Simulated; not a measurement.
One change: `NC(F)=C=O` becomes `NC=C=O`.

PBE0-D4/def2-TZVP geometries, multiplicity 1. Each molecule was computed in one conformer, which needn't be the lowest.

```
                                          property  `NC(F)=C=O`
               HOMO–LUMO gap (PBE/def2-TZVPP) / eV         2.64
           HOMO–LUMO gap (ωB97M-V/def2-TZVPP) / eV         9.70
              HOMO–LUMO gap (PBE0/def2-TZVPP) / eV         5.11
  size of the dipole moment (B3LYP/def2-TZVPP) / D         2.43
               HOMO energy (B3LYP/def2-TZVPP) / eV        -6.39
size of the dipole moment (ωB97M-V/def2-TZVPP) / D         2.35
```

**Question.** What does the change do to each property? (Best estimate.)

**Answer.** The calculation gave: 
```tsv
property	`NC=C=O`	shift
HOMO–LUMO gap (PBE/def2-TZVPP) / eV	3.33	0.69
HOMO–LUMO gap (ωB97M-V/def2-TZVPP) / eV	10.18	0.48
HOMO–LUMO gap (PBE0/def2-TZVPP) / eV	5.70	0.59
size of the dipole moment (B3LYP/def2-TZVPP) / D	0.97	-1.46
HOMO energy (B3LYP/def2-TZVPP) / eV	-6.59	-0.20
size of the dipole moment (ωB97M-V/def2-TZVPP) / D	0.89	-1.46
```

With PBE0 the HOMO falls by 0.21 eV and the LUMO rises by 0.38 eV, so the gap widens by about 0.59 eV. PBE moves the HOMO by -0.30 eV and ωB97M-V by -0.21 eV. Dipoles are sizes alone; their direction can turn.

B3LYP here is the variant with VWN-RPA as its local correlation; programs differ in this.

Positive LUMOs are unbound, so they and the gaps depend on the basis.

Wall-clock times of runs on species here (7 atoms): PBE0-D4/def2-TZVPP single point (2 runs), 1.4 to 2.4 s each; B97M-V/def2-TZVPP single point (2 runs), 4.9 to 6.5 s each; wB97M-V/def2-TZVPP single point (2 runs), 5.5 to 9 s each; PBE0-D4/def2-TZVP relaxation (2 runs), 15 to 28 s each; PBE0-D4/def2-TZVP vibrational analysis (2 runs), 47 to 87 s each. They ran on 2 threads of Arm Neoverse V1 or Arm Neoverse V2. The hosts were shared with other jobs. The program was a development build.
